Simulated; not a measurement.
Working through a geometry optimisation of BFH₃P, SMILES FBP

With the DFT code, driven from Python.

Contents of `bfh3p.xyz`:
```text
6

F     1.93330   -0.72250   -0.59490
B     0.82610   -0.04910    0.04240
P    -0.97720   -0.38300   -0.55390
H     1.02530    0.70600    0.92860
H    -1.32000    1.02740   -0.61410
H    -1.48750   -0.57880    0.79200
```

Run as a notebook:

In [1]:
```python
import dft as az
import numpy as np
```

In [2]:
```python
BASIS_SET = 'def2-SVP'
XC = 'CAM-B3LYP'
```

In [3]:
```python
system = az.Crystal.molecule_from_extxyz('bfh3p.xyz')
```

In [4]:
```python
calculation = system.calculation().basis(gaussian=BASIS_SET).functional(XC)
symbols = [site.symbol for site in system.cartesian_sites]
start = np.array([site.position_ang for site in system.cartesian_sites], dtype=float)
data = calculation.relax(force_tolerance=0.01).run().report
end = np.array(data['positions_ang'])
```

In [5]:
```python
for key in ('converged', 'free_energy_ev', 'reference_energy_ev', 'n_frozen', 'n_occupied', 'n_virtual'):
    print(f'{key:22s} {data[key]}')

print('final positions (A) and the move of each atom')
for symbol, xyz, old in zip(symbols, end, start):
    print(f'{symbol:2s} {xyz[0]:10.5f} {xyz[1]:10.5f} {xyz[2]:10.5f}   {np.linalg.norm(xyz - old):7.4f}')
with open('bfh3p_opt.xyz', 'w') as handle:
    handle.write(f'{len(symbols)}\nrelaxed BFH3P\n')
    handle.writelines(f'{s:2s} {x:11.6f} {y:11.6f} {z:11.6f}\n' for s, (x, y, z) in zip(symbols, end))
```
```text
converged              True
free_energy_ev         -12725.308887595524
reference_energy_ev    -12725.308887595524
n_frozen               0
n_occupied             [16, 16]
n_virtual              [45, 45]
final positions (A) and the move of each atom
F     1.53925   -1.03345    0.24395    0.9776
B     0.84939    0.06915    0.01616    0.1233
P    -0.93212   -0.03532   -0.66421    0.3675
H     1.41915    1.12482    0.16100    0.9590
H    -1.48152    1.00497    0.12994    0.7617
H    -1.39413   -1.13016    0.11327    0.8794
```

`bfh3p_opt.xyz`, as written:
```text
6
relaxed BFH3P
F     1.539248   -1.033451    0.243946
B     0.849386    0.069149    0.016161
P    -0.932121   -0.035322   -0.664211
H     1.419146    1.124816    0.160997
H    -1.481524    1.004973    0.129939
H    -1.394133   -1.130164    0.113269
```

The settings weren't tested for convergence. The end point is the stationary point reached from this start; no frequency run checks that it is a minimum, and the basis set is modest. The whole script took 37 s on 1 thread of Arm Neoverse V1, with other jobs on the host, peak memory 0.21 GiB.

(Lines on the test bed's own set-up are left out of the output.)
